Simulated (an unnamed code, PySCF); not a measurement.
This PySCF input computes a B3LYP/def2-TZVPD energy:

```python
from pyscf import gto, scf, dft

mol = gto.M(
    atom='''
    C    -1.13583782   -0.06819410    0.13933741
    C     0.18743589    0.02668367   -0.49722896
    C     1.40526575    0.07811656    0.01980987
    H    -1.65962688   -0.97673083   -0.16819266
    H    -1.75888267    0.79420336   -0.11057147
    H    -1.02518812   -0.09763495    1.23477511
    H     1.70251468    0.06052563    1.07247911
    ''',
    basis='def2-tzvpd',
    charge=0,
    spin=2,
    verbose=4,
)

mf = dft.UKS(mol, xc='b3lyp').density_fit(auxbasis='def2-universal-jkfit')
mf.grids.level = 3
mf.conv_tol = 1e-9
mf.max_cycle = 100
mf.max_memory = 1500
mf.kernel()
if not mf.converged:
    mf = mf.newton()
    mf.kernel(mf.make_rdm1())
for _ in range(2):
    mo, _, stable, _ = mf.stability(return_status=True)
    if stable:
        break
    mf.kernel(mf.make_rdm1(mo, mf.mo_occ))
mf.analyze()
```

### Question
Write the same calculation for the unnamed code and say what it gives.

### Answer

Unnamed-code input:
```yaml
crystal:
  periodic: [false, false, false]
  atoms:
    - {symbol: C, position_ang: [-1.13583782, -0.06819410, 0.13933741]}
    - {symbol: C, position_ang: [0.18743589, 0.02668367, -0.49722896]}
    - {symbol: C, position_ang: [1.40526575, 0.07811656, 0.01980987]}
    - {symbol: H, position_ang: [-1.65962688, -0.97673083, -0.16819266]}
    - {symbol: H, position_ang: [-1.75888267, 0.79420336, -0.11057147]}
    - {symbol: H, position_ang: [-1.02518812, -0.09763495, 1.23477511]}
    - {symbol: H, position_ang: [1.70251468, 0.06052563, 1.07247911]}
basis:
  gaussian:
    orbitals: def2-TZVPD
hamiltonian:
  xc: {name: B3LYP}
magnetization: {spin_polarized: true, initial_magnetization: 2}
output: {forces: true}
```
It gives -116.57029 Eh, and PySCF -116.57035 Eh, a difference of 0.06 mEh, from the treatment of integrals and grids.
